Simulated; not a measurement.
Molecular dynamics of AlH$_{4}$NO

The input (input.yaml):

```yaml
crystal:
  periodic: [false, false, false]
  atoms:
    - { symbol: Al, position_ang: [0.012928, -0.06206, 0.08416] }
    - { symbol: "N", position_ang: [0.026833, -0.013328, 1.87245] }
    - { symbol: H, position_ang: [-0.768317, -0.172761, 2.473735] }
    - { symbol: H, position_ang: [0.862134, 0.183686, 2.405658] }
    - { symbol: H, position_ang: [1.361575, 0.213938, -0.714549] }
    - { symbol: O, position_ang: [-1.404292, -0.395546, -0.798783] }
    - { symbol: H, position_ang: [-2.332561, -0.60063, -0.85417] }
basis:
  gaussian: { orbitals: "6-31G" }
hamiltonian:
  xc: pbe0
  dispersion: d4
md:
  timestep: 1.0
  n_steps: 100
  ensemble: nvt_langevin
  temperature: 500.0
  initial_velocities: maxwell_boltzmann
  seed: 560017
  friction: 0.01
```

Run as:

```bash
$ dft run input.yaml --threads 1 --pin off --max-ram 2048MiB --backend cpu --events-out ev --progress --plain --runs-dir out
```

It starts from a relaxed structure.

Output, in part (step lines, the closing report, with atoms numbered from 0):

```
md step     0: t =     0.00 fs  T =   428.6 K  F+E_penalty+E_count = -10192.15069570 eV  E_kin = 0.387780 eV  (21 SCF iters)
[... lines left out ...]
Total energy: -10191.83843212 eV, -374.5431541042 hartree
Atom 0 at     0.144270     0.093091     0.021577 Å, force     2.276638    -0.215855     1.080965 eV/Å
Atom 1 at    -0.074340     0.225149     1.804900 Å, force    -0.083158    -0.108163    -1.916163 eV/Å
Atom 2 at    -1.001389     0.186432     2.152279 Å, force    -0.957919    -0.022835     0.399098 eV/Å
Atom 3 at     0.576567     0.417835     2.505254 Å, force     1.250593     0.271793     1.130575 eV/Å
Atom 4 at     1.530631    -0.156927    -0.846339 Å, force    -0.371940     0.265366     0.550575 eV/Å
Atom 5 at    -1.294830    -0.020545    -0.781091 Å, force    -2.877903    -1.673414    -2.747072 eV/Å
Atom 6 at    -1.704158    -0.592784    -1.495990 Å, force     0.763690     1.483107     1.502022 eV/Å
Dipole moment:     0.011333    -0.112291     0.066525 e Å
```

The steps, from the saved trajectory:

```
time (fs)  T (K)  potential energy less start (eV)
        0    429                             0.000
        3    317                             0.112
        6    265                             0.131
        9    292                             0.136
       12    156                             0.263
       15    155                             0.268
       18    233                             0.205
       21    201                             0.235
       24    197                             0.195
       27    188                             0.195
       30    187                             0.220
       33    231                             0.206
       36    277                             0.208
       39    323                             0.214
       42    351                             0.223
       45    268                             0.276
       48    324                             0.223
       51    326                             0.216
       54    385                             0.239
       57    470                             0.176
       60    417                             0.207
       63    290                             0.335
       66    340                             0.217
       69    439                             0.145
       72    381                             0.182
       75    325                             0.229
       78    398                             0.198
       81    365                             0.236
       84    285                             0.257
       87    377                             0.179
       90    506                             0.129
       93    437                             0.162
       96    353                             0.249
       99    282                             0.270
```

The run went to its last step. The mean temperature of the second half is 25 % below the set value. A run of 0.1 ps of so small a system gives no equilibrium averages. Limits of this set-up: no polarisation functions.

The same pairs are bonded in the first frame and the last. Pairs count as bonded within 1.25 times the sum of covalent radii (0.12 Å more for H–H).

Last frame:

```xyz
7
Properties=species:S:1:pos:R:3
Al 0.144 0.093 0.022
N -0.074 0.225 1.805
H -1.001 0.186 2.152
H 0.577 0.418 2.505
H 1.531 -0.157 -0.846
O -1.295 -0.021 -0.781
H -1.704 -0.593 -1.496
```

The run took 2.3 min on 1 thread of Arm Neoverse V1, on a shared host, peak memory 0.089 GiB.
